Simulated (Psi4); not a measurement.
# triplet [NO2]− at 4 levels

Wanted: a comparison of 4 runs (U-revPBE/def2-TZVPPD, UPBE/def2-TZVPPD, USVWN5/def2-TZVPPD, UTPSS/def2-TZVPPD) of triplet [NO2]−. Input form: a Python script.

The calculation is run with Psi4 1.11.

### 1 The structure to begin with

The species is [NO2]− (3 atoms), meant as a triplet with charge -1. As SMILES of the parent species, `O=N[O-]`. Geometry: relaxed at PBE0-D4/def2-TZVPD. That shape belongs to the parent species and isn't relaxed for this state.

Bond lengths: O1–N2 1.245 Å, N2–O3 1.245 Å. Angles: O1–N2–O3 116.8°.

### 2 A single-point energy at U-revPBE/def2-TZVPPD (run 1)

The input, no2.py:

```python
import psi4

psi4.set_memory('2200 MB')
psi4.set_num_threads(1)
psi4.core.set_output_file('run.log', False)

mol = psi4.geometry("""
-1 3
O      0.322840     0.992650     0.287620
N      0.325750    -0.245400     0.151990
O     -0.648590    -0.747260    -0.439610
symmetry c1
""")

options = {'basis': 'def2-TZVPPD', 'reference': 'uks', 'puream': True, 'e_convergence': 1e-09, 'd_convergence': 1e-08, 'scf_type': 'pk', 'dft_radial_points': 99, 'dft_spherical_points': 590, 'maxiter': 100}
psi4.set_options(options)

result, w = psi4.energy('REVPBE', molecule=mol, return_wfn=True)
psi4.oeprop(w, 'DIPOLE', 'WIBERG_LOWDIN_INDICES', 'MULLIKEN_CHARGES')
print('E =', round(result, 9))
for k, v in sorted(psi4.core.scalar_variables().items()):
    print(f'{k:45s} {v:18.10f}')
```

On the command line:

```sh
$ python no2.py
```

run.log:

```text
[...]
  Running in c1 symmetry.
[...]
  Nuclear repulsion =   63.552463700874917
[...]
  Multiplicity = 3
[...]
  Nalpha       = 13
  Nbeta        = 11
[...]
    Number of basis functions: 117
[...]
   @UKS iter   1:  -204.88632464273530   -8.66149e-02   6.25969e-03 ADIIS/DIIS
[...]
   @UKS iter  13:  -205.11272234446980   -2.64322e-12   2.27146e-09 DIIS
[...]
   @S^2 Observed:                2.005288472E+00
[...]
  @UKS Final Energy:  -205.11272234446980
   => Energetics <=
    Nuclear Repulsion Energy =             63.5524637008749167
    One-Electron Energy =                -413.6760960938171365
    Two-Electron Energy =                 169.2153782154748853
    DFT Exchange-Correlation Energy =     -24.2044681670024566
    Empirical Dispersion Energy =           0.0000000000000000
    VV10 Nonlocal Energy =                  0.0000000000000000
    Total Energy =                       -205.1127223444698018
  UHF NO Occupations:
  HONO-2 :   11  A 1.9990961
  HONO-1 :   12  A 1.0000000
[...]
 Multipole Moments:
 ------------------------------------------------------------------------------------
     Multipole            Electronic (a.u.)      Nuclear  (a.u.)        Total (a.u.)
 ------------------------------------------------------------------------------------
 L = 1.  Multiply by 2.5417464519 to convert [e a0] to [Debye]
 Dipole X            :          0.1513021           -0.0026610            0.1486411
 Dipole Y            :         -0.1039845            0.0018292           -0.1021553
 Dipole Z            :          0.0000000           -0.0000000            0.0000000
 Magnitude           :                                                    0.1803604
[...]
```

The script printed:

```text
E = -205.112722344
CURRENT ENERGY                                   -205.1127223445
CURRENT REFERENCE ENERGY                         -205.1127223445
DD SOLVATION ENERGY                                 0.0000000000
DFT FUNCTIONAL TOTAL ENERGY                      -205.1127223445
DFT TOTAL ENERGY                                 -205.1127223445
DFT VV10 ENERGY                                     0.0000000000
DFT XC ENERGY                                     -24.2044681670
GRID ELECTRONS ALPHA                               12.9999999417
GRID ELECTRONS BETA                                10.9999999618
GRID ELECTRONS TOTAL                               23.9999999035
NUCLEAR REPULSION ENERGY                           63.5524637009
ONE-ELECTRON ENERGY                              -413.6760960938
PCM POLARIZATION ENERGY                             0.0000000000
PE ENERGY                                           0.0000000000
SCF ITERATION ENERGY                             -205.1127223445
SCF ITERATIONS                                     13.0000000000
SCF TOTAL ENERGY                                 -205.1127223445
TWO-ELECTRON ENERGY                               169.2153782155
XC GRID RADIAL POINTS                              99.0000000000
XC GRID SPHERICAL POINTS                          590.0000000000
XC GRID TOTAL POINTS                           172396.0000000000
```

Wall time 18 s (1 thread of AMD EPYC 7R43 (Zen 3), shared host); peak memory 0.69 GiB.

### 3 Energy and forces at UPBE/def2-TZVPPD (run 2)

The input, no2.py:

```python
import psi4

psi4.set_memory(2200000000)
psi4.set_num_threads(1)
psi4.set_output_file('run.log', False)

m = psi4.geometry("""
-1 3
O      0.61007918     1.87583664     0.54352303
N      0.61557829    -0.46373879     0.28721947
O     -1.22565747    -1.41211674    -0.83074250
units bohr
symmetry c1
""")

psi4.set_options({
    'basis': 'def2-TZVPPD',
    'reference': 'uks',
    'puream': True,
    'e_convergence': 1e-09,
    'd_convergence': 1e-08,
    'scf_type': 'pk',
    'dft_radial_points': 99,
    'dft_spherical_points': 590,
    'maxiter': 100,
})

E, wfn = psi4.gradient('pbe', return_wfn=True)
print('gradient / Eh bohr^-1')
print(E.np.round(6))
print(f'energy = {wfn.energy():.10f} Eh')
```

On the command line:

```sh
$ python no2.py
```

run.log:

```text
[...]
  Running in c1 symmetry.
[...]
  Nuclear repulsion =   63.552463687513523
[...]
  Multiplicity = 3
[...]
  Nalpha       = 13
  Nbeta        = 11
[...]
    Number of basis functions: 117
[...]
   @UKS iter   1:  -204.73269720857004   -7.94945e-02   6.34202e-03 DIIS/ADIIS
[...]
   @UKS iter  13:  -204.96344897899490   -9.37916e-13   1.88779e-09 DIIS
[...]
   @S^2 Observed:                2.004776160E+00
[...]
  @UKS Final Energy:  -204.96344897899490
   => Energetics <=
    Nuclear Repulsion Energy =             63.5524636875135229
    One-Electron Energy =                -413.6589165597774809
    Two-Electron Energy =                 169.1870204713235069
    DFT Exchange-Correlation Energy =     -24.0440165780544675
    Empirical Dispersion Energy =           0.0000000000000000
    VV10 Nonlocal Energy =                  0.0000000000000000
    Total Energy =                       -204.9634489789949043
  UHF NO Occupations:
  HONO-2 :   11  A 1.9992033
  HONO-1 :   12  A 1.0000000
[...]
  -Total Gradient:
     Atom            X                  Y                   Z
    ------   -----------------  -----------------  -----------------
       1       -0.046373833238    -0.075148237587    -0.000000000000
       2       -0.007164461268     0.004932830143     0.000000000000
       3        0.053543336280     0.070211942389    -0.000000000000
[...]
```

On the terminal:

```text
gradient / Eh bohr^-1
[[-0.046374 -0.075148 -0.      ]
 [-0.007164  0.004933  0.      ]
 [ 0.053543  0.070212 -0.      ]]
energy = -204.9634489790 Eh
```

Wall time 26 s (1 thread of AMD EPYC 7R43 (Zen 3), shared host); peak memory 0.69 GiB.

Run 3 isn't shown in full; the table further down has it.

### 4 Energy and gradient at UTPSS/def2-TZVPPD (run 4)

The input, no2.xyz:

```xyz
3
NO2
O      0.322840     0.992650     0.287620
N      0.325750    -0.245400     0.151990
O     -0.648590    -0.747260    -0.439610
```

The input, run.py:

```python
import psi4

psi4.set_memory('2200 MB')
psi4.set_num_threads(1)
psi4.core.set_output_file('run.log', False)

with open('no2.xyz') as f:
    atoms = ''.join(f.readlines()[2:])
molecule = psi4.geometry('-1 3\n' + atoms + 'symmetry c1\nno_reorient\nno_com')

options = {'reference': 'uks', 'puream': True, 'e_convergence': 1e-09, 'd_convergence': 1e-08, 'scf_type': 'pk', 'dft_radial_points': 99, 'dft_spherical_points': 590, 'maxiter': 100}
psi4.set_options(options)

e_tot, wfn = psi4.gradient("tpss/def2-TZVPPD", return_wfn=True)
psi4.oeprop(wfn, "LOWDIN_CHARGES", "WIBERG_LOWDIN_INDICES", "MULLIKEN_CHARGES", title="TPSS")
print('gradient / Eh bohr^-1')
print(e_tot.np.round(6))
print(f'energy = {wfn.energy():.10f} Eh')
for k, v in sorted(psi4.core.scalar_variables().items()):
    print(f'{k:45s} {v:18.10f}')
```

On the command line:

```sh
$ python run.py
```

run.log:

```text
[...]
  Running in c1 symmetry.
[...]
  Nuclear repulsion =   63.552463700874924
[...]
  Multiplicity = 3
[...]
  Nalpha       = 13
  Nbeta        = 11
[...]
    Number of basis functions: 117
[...]
   @UKS iter   1:  -204.96607103466084   -1.15900e-01   6.26443e-03 ADIIS/DIIS
[...]
   @UKS iter  13:  -205.18817136229237   -1.96110e-12   2.15522e-09 DIIS
[...]
   @S^2 Observed:                2.006591448E+00
[...]
  @UKS Final Energy:  -205.18817136229237
   => Energetics <=
    Nuclear Repulsion Energy =             63.5524637008749238
    One-Electron Energy =                -413.8258744875460593
    Two-Electron Energy =                 169.3845266945535855
    DFT Exchange-Correlation Energy =     -24.2992872701747906
    Empirical Dispersion Energy =           0.0000000000000000
    VV10 Nonlocal Energy =                  0.0000000000000000
    Total Energy =                       -205.1881713622923655
  UHF NO Occupations:
  HONO-2 :   11  A 1.9989056
  HONO-1 :   12  A 1.0000000
[...]
  -Total Gradient:
     Atom            X                  Y                   Z
    ------   -----------------  -----------------  -----------------
       1       -0.036846973649    -0.079800842582    -0.029114504797
       2       -0.010839578337     0.008173258728    -0.005056751371
       3        0.047692241264     0.071623298986     0.034173910812
[...]
```

On the terminal:

```text
gradient / Eh bohr^-1
[[-0.036847 -0.079801 -0.029115]
 [-0.01084   0.008173 -0.005057]
 [ 0.047692  0.071623  0.034174]]
energy = -205.1881713623 Eh
CURRENT ENERGY                                   -205.1881713623
CURRENT REFERENCE ENERGY                         -205.1881713623
DD SOLVATION ENERGY                                 0.0000000000
DFT FUNCTIONAL TOTAL ENERGY                      -205.1881713623
DFT TOTAL ENERGY                                 -205.1881713623
DFT VV10 ENERGY                                     0.0000000000
DFT XC ENERGY                                     -24.2992872702
GRID ELECTRONS ALPHA                               12.9999999416
GRID ELECTRONS BETA                                10.9999999619
GRID ELECTRONS TOTAL                               23.9999999035
NUCLEAR REPULSION ENERGY                           63.5524637009
ONE-ELECTRON ENERGY                              -413.8258744875
PCM POLARIZATION ENERGY                             0.0000000000
PE ENERGY                                           0.0000000000
SCF ITERATION ENERGY                             -205.1881713623
SCF ITERATIONS                                     13.0000000000
SCF TOTAL ENERGY                                 -205.1881713623
TWO-ELECTRON ENERGY                               169.3845266946
XC GRID RADIAL POINTS                              99.0000000000
XC GRID SPHERICAL POINTS                          590.0000000000
XC GRID TOTAL POINTS                           172397.0000000000
```

Run time: 58 s. Hardware: 1 thread of AMD EPYC 7R43 (Zen 3), shared host; peak memory 0.7 GiB.

### 5 Overview of the runs

```csv
run,level,task,energy (Eh),HOMO energy (eV),⟨S²⟩,wall time
1,U-revPBE/def2-TZVPPD,energy,-205.112722,4.10,2.005,18 s
2,UPBE/def2-TZVPPD,gradient,-204.963449,4.03,2.005,26 s
3,USVWN5/def2-TZVPPD,energy,-203.684892,3.92,2.004,14 s
4,UTPSS/def2-TZVPPD,gradient,-205.188171,3.95,2.007,58 s
```

### 6 Results

| quantity | value |
| --- | --- |
| run 4: total energy | -205.18817 Eh |
| run 4: HOMO energy (highest over α and β) | 3.95 eV |
| run 4: ⟨S²⟩ | 2.007 |
| run 4: largest force on an atom | 4.761 eV/Å |

What this shows: Totals of different functionals can't be ranked against each other. In all runs the HOMO lies above zero, from self-interaction, a short basis or an electron that isn't bound. All runs together took 2 min, the longest 58 s.
